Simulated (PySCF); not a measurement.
# SVWN5/def2-TZVPPD run of SiO (SMILES O=[Si])

What is the vertical ionisation energy of SiO at SVWN5/def2-TZVPPD? The job is set up through a Python script.

Program for the calculation: PySCF 2.14.0.

5 further runs of the same task are left out: 5 set aside as unsound or not needed.

## Step 1: The structure to begin with

SiO: 2 atoms, total charge 0, spin state singlet. SMILES: `O=[Si]`. Geometry: relaxed at PBE0-D4/def2-TZVP.

Bond lengths: O1–Si2 1.509 Å.

## Step 2: A single-point energy at SVWN5/def2-TZVPPD

Input file input.py:

```python
# O=[Si]
from pyscf import gto, dft

mol = gto.Mole()
mol.atom = 'O -0.640700 0.231500 -0.324000; Si 0.640700 -0.231500 0.324000'
mol.charge = 0
mol.verbose = 3
mol.basis = 'def2-tzvppd'
mol.max_memory = 1860
mol.build()

mf = dft.RKS(mol)
mf.xc = 'svwn'
mf.grids.level = 5
mf.conv_tol = 1e-10
mf.kernel()
if not mf.converged:
    mf = mf.newton().run(mf.mo_coeff, mf.mo_occ)

etot = mf.e_tot
print('Final energy', etot)
```

Launch:

```console
$ OMP_NUM_THREADS=1 python input.py
```

Standard output:

```text
converged SCF energy = -363.089921993214
Final energy -363.08992199321403
```

It took 4.5 s on 1 thread of Arm Neoverse V1, shared host; peak memory 0.27 GiB.

## Step 3: The doublet cation

Input file start.xyz:

```xyz
2
OSi
O     -0.640700     0.231500    -0.324000
Si     0.640700    -0.231500     0.324000
```

Input file run.py:

```python
from pyscf import gto, dft

mol = gto.Mole()
mol.atom = 'start.xyz'
mol.basis = 'def2-tzvppd'
mol.verbose = 3
mol.spin = 1
mol.max_memory = 1860
mol.charge = 1
mol.build()

mf = dft.UKS(mol)
mf.xc = 'svwn'
mf.grids.level = 5
mf.conv_tol = 1e-10
mf.kernel()
if not mf.converged:
    mf = mf.newton().run(mf.mo_coeff, mf.mo_occ)

e_final = mf.e_tot
print('Final energy', e_final)
```

Launch:

```console
$ OMP_NUM_THREADS=1 python run.py
```

Standard output:

```text
converged SCF energy = -362.666183199932  <S^2> = 0.75252229  2S+1 = 2.0025207
Final energy -362.6661831999317
```

Run time: 7.5 s. Hardware: 1 thread of Arm Neoverse V1, shared host; peak memory 0.27 GiB.

## Step 4: Results

At SVWN5/def2-TZVPPD:

| quantity | value |
| --- | --- |
| singlet SiO: total energy | -363.08992 Eh |
| singlet SiO: dipole moment | 2.97 D |
| singlet SiO: HOMO energy | -7.60 eV |
| singlet SiO: LUMO energy | -2.99 eV |
| singlet SiO: HOMO–LUMO gap | 4.61 eV |
| doublet cation: total energy | -362.66618 Eh |
| doublet cation: HOMO energy (highest over α and β) | -16.42 eV |
| doublet cation: LUMO energy (lowest over α and β) | -15.54 eV |
| doublet cation: ⟨S²⟩ | 0.753 |
| vertical ionisation energy (to the doublet cation) | 11.531 eV |

**Reading.** The vertical ionisation energy comes to 11.53 eV (266 kcal/mol). The negative HOMO energy of the first species, 7.60 eV, lies 3.93 eV below that difference.
